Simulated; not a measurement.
# H5OPSi: composite energy at a relaxed geometry, by script

Wanted for H5OPSi: a composite energy at a relaxed geometry. SMILES: OP[SiH3].

Computed with an electronic-structure code, driven from Python. The levels of theory stand in the script.

## 1. Starting point

Bond lengths: O1–P2 1.608 Å, P2–Si3 2.223 Å, O1–H4 0.951 Å, P2–H5 1.428 Å, Si3–H6 1.518 Å, Si3–H7 1.505 Å, Si3–H8 1.427 Å. Angles: O1–P2–Si3 99.1°, O1–P2–H5 97.3°, Si3–P2–H5 97.0°, P2–O1–H4 109.1°, P2–Si3–H6 108.2°, P2–Si3–H7 110.6°, P2–Si3–H8 110.2°, H6–Si3–H7 107.3°, H6–Si3–H8 109.3°, H7–Si3–H8 111.1°.

The script holds or builds the structure itself.

## 2. Script

File h5opsi_composite.py:

```python
# -*- coding: utf-8 -*-
"""A composite energy for H5OPSi: DFT geometry, MP2 basis limit, coupled-cluster correction."""

import itertools

import dft as az
from ase import Atoms
from ase.data import atomic_numbers, covalent_radii
import numpy as np


def main():
    atoms = Atoms(["O", "P", "Si", "H", "H", "H", "H", "H"], positions=[
        (-1.0514, 0.4096, -1.4935),
        (-0.3424, 1.1656, -0.2643),
        (0.4805, -0.6007, 0.8049),
        (-1.9844, 0.3451, -1.3234),
        (0.8581, 1.5323, -0.9442),
        (1.3914, -0.1024, 1.9121),
        (1.3189, -1.4388, -0.1228),
        (-0.5787, -1.3679, 1.3753),
    ])
    h5opsi = az.Crystal.molecule_from_ase(atoms)

    model = (
        h5opsi.calculation()
        .basis(gaussian="def2-SVP")
        .functional("r2scan")
    )
    symbols = [site.symbol for site in h5opsi.cartesian_sites]
    start = np.array([site.position_ang for site in h5opsi.cartesian_sites], dtype=float)
    r = model.relax(force_tolerance=0.01, max_steps=100).run().report
    end = np.array(r["positions_ang"])
    # pairs closer than 1.2 times the sum of covalent radii, before or after
    radius = [covalent_radii[atomic_numbers[s]] for s in symbols]
    span = lambda where, i, j: np.linalg.norm(where[i] - where[j])
    bonded = [(i, j) for i, j in itertools.combinations(range(len(symbols)), 2) if min(span(start, i, j), span(end, i, j)) < 1.2 * (radius[i] + radius[j])]
    print("pair        before    after (A)")
    for i, j in bonded:
        print(f"{symbols[i]}{i}-{symbols[j]}{j}".ljust(10), f"{span(start, i, j):8.4f} {span(end, i, j):8.4f}")

    minimum = az.Crystal.molecule()
    for symbol, place in zip(symbols, end):
        minimum = minimum.atom(symbol, place.tolist())
    at_minimum = minimum.calculation()
    # MP2 extrapolated to the basis limit, plus the small-basis difference CCSD(T) - MP2
    level = lambda method, basis: at_minimum.basis(gaussian=basis).correlation(method).run().report
    small, large, cluster = level("mp2", "cc-pVDZ"), level("mp2", "cc-pVTZ"), level("ccsd_t", "cc-pVDZ")
    corr = lambda each: (each["free_energy_ev"] - each["reference_energy_ev"]) / 27.211386246
    mp2_limit = (27 * corr(large) - 8 * corr(small)) / 19
    pieces = {"HF / cc-pVTZ": large["reference_energy_ev"] / 27.211386246, "MP2 correlation, DZ-TZ limit": mp2_limit, "CCSD(T) - MP2 / cc-pVDZ": corr(cluster) - corr(small)}
    for name, value in pieces.items():
        print(f"{name:32s} {value:14.6f} Ha")
    print(f"{'sum':32s} {sum(pieces.values()):14.6f} Ha")
    print("T1 diagnostic", round(cluster["correlation"]["coupled_cluster"]["t1_diagnostic"], 4))


if __name__ == "__main__":
    main()
```

## 3. The calls as engine input

The package turns the script's settings into the engine's input (first run):

```yaml
crystal:
  periodic: [false, false, false]
  atoms:
    - { symbol: O, position_ang: [-1.0514, 0.4096, -1.4935] }
    - { symbol: P, position_ang: [-0.3424, 1.1656, -0.2643] }
    - { symbol: Si, position_ang: [0.4805, -0.6007, 0.8049] }
    - { symbol: H, position_ang: [-1.9844, 0.3451, -1.3234] }
    - { symbol: H, position_ang: [0.8581, 1.5323, -0.9442] }
    - { symbol: H, position_ang: [1.3914, -0.1024, 1.9121] }
    - { symbol: H, position_ang: [1.3189, -1.4388, -0.1228] }
    - { symbol: H, position_ang: [-0.5787, -1.3679, 1.3753] }
basis:
  gaussian:
    orbitals: def2-SVP
hamiltonian:
  xc: r2scan
relax:
  f_tol: 0.01
  max_steps: 100
```

## 4. The run

Launch:

```console
> python h5opsi_composite.py
```

Output:

```text
pair        before    after (A)
O0-P1        1.6078   1.6942
O0-H3        0.9506   0.9668
P1-Si2       2.2226   2.2730
P1-H4        1.4276   1.4360
Si2-H5       1.5179   1.4957
Si2-H6       1.5053   1.4936
Si2-H7       1.4268   1.4925
HF / cc-pVTZ                        -707.504798 Ha
MP2 correlation, DZ-TZ limit          -0.573564 Ha
CCSD(T) - MP2 / cc-pVDZ               -0.058547 Ha
sum                                 -708.136908 Ha
T1 diagnostic 0.0131
```

Run time: 30 s. Hardware: 1 thread of Intel Xeon Platinum 8488C (Sapphire Rapids), shared host; peak memory 0.38 GiB.

A comment line of the script is reworded here; the code is as run.

## 5. Path of the relaxation of run 0

Step by step:

```
step  E - E(step 1) (eV)  largest force component (eV/Å)
   1              0.0000                          2.1543
   2             -0.1559                          1.2185
   3             -0.2205                          0.7375
   4             -0.2205                          0.4973
   5             -0.1583                          0.9101
   6             -0.2411                          0.0757
   7             -0.2422                          0.0207
   8             -0.2401                          0.1316
   9             -0.2426                          0.0287
  10             -0.2428                          0.0079
```

Step 1 is the start. Steps 5, 8 were tried and not accepted.

Before: Bond lengths: O1–P2 1.608 Å, P2–Si3 2.223 Å, O1–H4 0.951 Å, P2–H5 1.428 Å, Si3–H6 1.518 Å, Si3–H7 1.505 Å, Si3–H8 1.427 Å. Angles: O1–P2–Si3 99.1°, O1–P2–H5 97.3°, Si3–P2–H5 97.0°, P2–O1–H4 109.1°, P2–Si3–H6 108.2°, P2–Si3–H7 110.6°, P2–Si3–H8 110.2°, H6–Si3–H7 107.3°, H6–Si3–H8 109.3°, H7–Si3–H8 111.1°.

After: Bond lengths: O1–P2 1.694 Å, P2–Si3 2.273 Å, O1–H4 0.967 Å, P2–H5 1.436 Å, Si3–H6 1.496 Å, Si3–H7 1.494 Å, Si3–H8 1.492 Å. Angles: O1–P2–Si3 97.2°, O1–P2–H5 99.4°, Si3–P2–H5 93.1°, P2–O1–H4 107.6°, P2–Si3–H6 108.2°, P2–Si3–H7 112.0°, P2–Si3–H8 108.4°, H6–Si3–H7 109.8°, H6–Si3–H8 109.3°, H7–Si3–H8 109.1°.

Run 0 is this relaxation; the runs after it count from 1.

## 6. The runs side by side

From the records of these 3 runs:

| run | basis | method | energy (eV) | iterations in all | CPU time (s) |
| --- | --- | --- | --- | --- | --- |
| 1 | cc-pVDZ | mp2 | -19261.6364 | 11 | 0.7 |
| 2 | cc-pVTZ | mp2 | -19266.4959 | 16 | 2.7 |
| 3 | cc-pVDZ | ccsd_t | -19263.2295 | 17 | 2.1 |

## 7. Summary of results

| quantity | value |
| --- | --- |
| T1 diagnostic | 0.0131 |
| composite energy | -708.136908 Ha |
| runs compared | 3 |

What this shows: All 3 runs converged (11 to 17 cycles). A T1 diagnostic under about 0.02 supports a single-reference treatment, as here. Run 0: After 7 moves the largest shift is 0.384 Å, of atom 4 (H). The sum leaves out core correlation, relativity, the Hartree-Fock basis error and zero-point energy; a DZ-TZ extrapolation is rough. Inner cores stay frozen, so this is valence correlation. For Al to Cl the sets with a tight d function, cc-pV(X+d)Z, are usual. An extrapolation from small basis sets is rough.
